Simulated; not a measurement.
in.yaml

```yaml
crystal:
  periodic: [false, false, false]
  atoms:
    - {symbol: B, position_ang: [0.000000, 0.761887, -2.406751]}
    - {symbol: Al, position_ang: [0.000000, -0.553323, -0.706867]}
    - {symbol: Cl, position_ang: [0.000000, 0.188778, 1.271874]}
basis:
  gaussian: {orbitals: def2-SVP}
total_charge: 1
magnetization: {spin_polarized: false, initial_magnetization: 2}
correlation: {method: ccsd, electrons: valence}
scf: {lower_state_search: light}
```

```sh
$ dft run in.yaml --threads 1 --pin off --events-out ev --progress --plain --max-ram 2393MiB
```

Output:

```
460 factors; integrals over basis functions are off by at most 1.0e-3 eV
mean field evaluation 1: about -19737.6522 eV, gradient 2.5e1 eV
mean field evaluation 2: about -19737.6804 eV, gradient 2.5e1 eV
mean field evaluation 4: about -19741.1431 eV, gradient 2.7e0 eV
mean field evaluation 8: about -19741.4854 eV, gradient 1.2e0 eV
mean field evaluation 16: about -19741.5986 eV, gradient 3.3e-6 eV
mean field evaluation 32: about -19741.5984 eV, gradient 7.4e-2 eV
mean field evaluation 64: about -19741.5717 eV, gradient 3.7e-5 eV
mean field evaluation 96: about -19741.5783 eV, gradient 2.6e-4 eV
mean field evaluation 128: about -19741.5633 eV, gradient 1.7e0 eV
mean field evaluation 160: about -19741.5783 eV, gradient 1.2e-5 eV
...
mean field evaluation 704: about -19737.1859 eV, gradient 3.2e-2 eV
mean field evaluation 736: about -19737.5109 eV, gradient 5.4e0 eV
mean field evaluation 768: about -19741.0852 eV, gradient 6.6e0 eV
mean field evaluation 800: about -19738.8013 eV, gradient 2.8e0 eV
mean field evaluation 832: about -19737.0992 eV, gradient 1.3e0 eV
mean field evaluation 864: about -19737.2999 eV, gradient 1.4e-1 eV
mean field -19741.59862630 eV, -725.4903681802 hartree, gradient 2.4e-6 eV, S^2 2.000000; 13 other end points of the search recorded, 0 dependent functions left out
mean field evaluation 896: about -19741.7238 eV, gradient 7.2e-2 eV
mean field evaluation 928: about -19741.6581 eV, gradient 3.0e0 eV
mean field evaluation 960: about -19737.8544 eV, gradient 2.0e0 eV
determinant -19741.59862630 eV, -725.4903681802 hartree, with singles and doubles -19747.99744708 eV, -725.7255205066 hartree
determinant -19741.57832095 eV, -725.4896219726 hartree, with singles and doubles -19748.00979984 eV, -725.7259744624 hartree
determinant -19741.57173177 eV, -725.4893798245 hartree, with singles and doubles -19748.01815303 eV, -725.7262814364 hartree
determinant -19741.57093459 eV, -725.4893505286 hartree, with singles and doubles -19748.02365588 eV, -725.7264836625 hartree
determinant -19738.94151032 eV, -725.3927209691 hartree, with singles and doubles -19745.77630208 eV, -725.6438949334 hartree
determinant -19741.59862630 eV, -725.4903681802 hartree, with singles and doubles -19748.00487760 eV, -725.7257935732 hartree
determinant -19741.57832095 eV, -725.4896219726 hartree, with singles and doubles -19748.01826637 eV, -725.7262856015 hartree
determinant -19741.57173177 eV, -725.4893798245 hartree, with singles and doubles -19748.02811423 eV, -725.7266475037 hartree
determinant -19741.57093459 eV, -725.4893505286 hartree, with singles and doubles -19748.02658987 eV, -725.7265914846 hartree
11 core orbitals not correlated: weight in the atoms' cores, before any rotation towards them, 1.000 or more for the frozen orbitals, at most 0.000 for the correlated occupied ones
reference -19741.59862630 eV, -725.4903681802 hartree; 7, 5 occupied and 32, 34 virtual orbitals, 460 factors
second order -5.49608439 eV of doubles, -0.04319668 eV of singles
cycle   1  -6.40624942 eV  change    1.9e-6 eV  update   2.5e-6
Total energy: -19748.00487571 eV, -725.7257935039 hartree
```

Ran on 1 thread of Intel Xeon Platinum 8259CL, shared host: 14 s wall, 0.14 GiB peak host memory.
